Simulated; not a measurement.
# SiPN (singlet): the correlation ladder at a displaced geometry (v2), cc-pVDZ

The task here is to estimate one member of a computed series from the others.

Method: cc-pVDZ, core rule «outside noble gas», up to 11 orbitals frozen; program: unnamed code, Gaussian basis.

The runs, in order: UHF; CCSD(T) on RHF; CCSD(T) on UHF; BCCD(T) on RHF; CISD; CCSDT(Q) on RHF; CCSDT(Q) on UHF.

25 further runs of the same task are left out: 8 for a known fault of the program, 8 that didn't finish, 9 set aside as unsound or not needed.

## The geometry

The geometry is a PBE0/def2-TZVP stationary point (not a proven minimum) with its atoms shifted at random (size 0.100 Å).

3 atoms, charge 0, spin multiplicity 1.

Atoms are counted from 1 here; the program's logs count them from 0.

Bond lengths: P1–N2 1.563 Å, N2–Si3 1.642 Å. Angles: P1–N2–Si3 171.2°.

Set-up of the first run:

Contents of in.yaml:

```yaml
crystal:
  periodic: [false, false, false]
  atoms:
    - {symbol: P, position_ang: [0.084376, 0.005225, 1.583198]}
    - {symbol: N, position_ang: [-0.080498, 0.013599, 0.028491]}
    - {symbol: Si, position_ang: [-0.003878, -0.018825, -1.611689]}
basis:
  gaussian: {orbitals: cc-pVDZ}
magnetization: {spin_polarized: true, initial_magnetization: 0}
hamiltonian: {xc: hf}
output: {orbitals: {seedname: orbitals}}
```

Run with:

```console
> dft run in.yaml --threads 1 --pin off --events-out ev --progress --plain --max-ram 2393MiB
```

Among the steps run: UHF; CCSD(T) on RHF; CCSD(T) on UHF; BCCD(T) on RHF; CISD; CCSDT(Q) on RHF; CCSDT(Q) on UHF.

One of the session's tables, all rows but one given; the rest of the session is left out.

| method | from RCCSDT(Q) (meV) |
| --- | --- |
| RHF | +10906.4 |
| UHF | +9777.6 |
| RMP2 | +1465.1 |
| UMP2 | +1035.4 |
| CISD | +2090.8 |
| RCCSD | +783.0 |
| UCCSD | +243.2 |
| RCCSD(T) | +215.9 |
| UCCSD(T) | -280.2 |
| BCCD(T) | +215.5 |
| RCCSDT | +136.1 |
| UCCSDT | -459.0 |
| RCCSDT(Q) | 0 |
| UCCSDT(Q) | ? |

Q: Estimate the row for UCCSDT(Q) from the others.

The run gave: from RCCSDT(Q) (meV): -607.1. In the column «from RCCSDT(Q) (meV)» it is the lowest.

The program flags UCCSD(T), UCCSDT(Q) as in doubt (see the logs), so those rows may rest on another solution; read them beside their warnings.

Limits of these values: The determinant is far from a pure spin state, so its energy mixes those of several spin states (harmless only where they are near-degenerate, as at dissociation). The program flags UCCSD(T), UCCSDT(Q) as in doubt, so those rows may rest on another solution; read them beside their warnings. Warnings: restricted reference is unstable; spin contamination; coupled cluster took another determinant than the lowest; large T1 diagnostic. Restricted and unrestricted rows rest on different reference determinants; where their highest levels disagree by more than a few hundredths of an eV, they describe different states and don't form one ladder. Warnings in the runs' records: large orbital response.

Timing: 7 timed runs behind this (inputs of 3 atoms) took 1.4 to 43 s of wall time each (median 7.5 s), on one thread of Intel Xeon 6975P-C. Among them: BCCD(T)/cc-pVDZ, 7.5 s; CCSD(T)/cc-pVDZ (2 runs), 7.5 to 16 s each; CCSDT(Q)/cc-pVDZ (2 runs), 17 to 43 s each. Each time covers all that its run computed. The hosts were shared, so the times are rough. The program was a development build.
